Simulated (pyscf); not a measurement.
Elementary routes open to :HC–CH=C=CH₂ [singlet] in the gas phase (singlet surface):
A. HC≡C–CH=CH₂ (C–H broken; C–H formed)
B. H₂C=C=C=CH₂ (C–H broken; C–H formed)

Structures and frequencies: ωB97X-D3(BJ)/def2-SVP in PySCF. Correlated levels are frozen-core, on RHF or UHF. ΔMP2 is the change of the MP2 total energy from the triple- to the quadruple-zeta basis.

Question: Rank the routes by free-energy barrier at 1200 K, lowest first, for CCSD(T)/def2-TZVPP + ΔMP2(QZVPP) energies (ideal gas, 1 atm, RRHO with modes under 100 cm⁻¹ raised to 100, one conformer, R ln 2 for rigid chiral ones).

Answer: B (13.6 kcal/mol), A (20.2 kcal/mol)

Route B is the fastest of these, ahead of the next by 6.5 kcal/mol. The most stable products are those of A (ΔG = -65.3 kcal/mol), whose barrier is 6.5 kcal/mol higher: the kinetic and the thermodynamic product differ. At 298 K B is still the fastest. Only these routes are compared; each barrier is that of the saddle found, and lower ones may exist. A restricted singlet here is unstable towards spin polarisation, as is usual where a triplet lies low; its energy is less safe. The CCSD(T) − MP2 part came from the unnamed code, without density fitting, on the same reference. The largest closed-shell T1 diagnostic is 0.037, which may signal static correlation.
